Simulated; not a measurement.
We consider rock-salt SrSe, described by PBE (plane waves, PAW).

A relaxed, unreconstructed slab of the (110) face has 16 atoms, two equal faces of 28.027 Å² each and an energy of -72137.0519 eV. A bulk cell of 4 atoms with the same orientation and in-plane k mesh has -18034.8884 eV. Energies are extrapolated to zero smearing.

Numerical settings: plane-wave cutoff 500 eV, 4×6×1 k mesh (along the axes of the cell as run), gaussian smearing 0.02 eV, scalar-relativistic PAW data made under PBE.

Worked out: γ = (E_slab − N E_bulk per atom)/2A = [-72137.0519 − 16 × (-18034.8884/4)]/(2 × 28.027) = 0.0446 eV/Å². With 16.022 J/m² per eV/Å² this is 0.72 J/m², or 1.25 eV per surface cell and face.
